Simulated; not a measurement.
Input for the program: R-r2SCAN/def2-TZVPPD on H2O (SMILES O) with ghost functions, monomers drawn apart or pushed together. Files ending in .json are basis or fitting sets from the Basis Set Exchange.

Input:
```yaml
crystal:
  periodic: [false, false, false]
  atoms:
    - {symbol: O, position_ang: [-0.03281218, -0.38616358, 0.22298971]}
    - {symbol: H, position_ang: [0.71613780, 0.20229907, 0.07938891]}
    - {symbol: H, position_ang: [-0.79865345, 0.19173448, 0.30870595]}
basis:
  gaussian:
    orbitals: def2-TZVPPD.json
    ghost_atoms:
      - {symbol: Se, position_ang: [0.69699541, -0.11878245, 4.59963048]}
      - {symbol: H, position_ang: [0.65528881, -1.51781293, 4.16199036]}
      - {symbol: H, position_ang: [0.95542325, -0.50332969, 5.99800848]}
hamiltonian:
  xc: {name: r2SCAN}
scf: {lower_state_search: off}
```

The head of its log:

```
WARN dft: RAYON_NUM_THREADS=1 ignored (pool sized by the plan → 1); use --threads N
Functional definition: r2SCAN
these checks for a lower state are left out or cut short: stability, starts, cluster_reference, orbital_swaps, neighbouring_geometries, increment
integrals: 0.06 GiB planned
821 factors; their error is unknown
mean field: 0.46 GiB planned
mean field evaluation 1: about -2074.8446 eV, gradient 5.5e1 eV
mean field evaluation 2: about -2060.4222 eV, gradient 1.0e2 eV
```

Problem. What total energy does the run end on?

Solution. -76.4255 hartree.
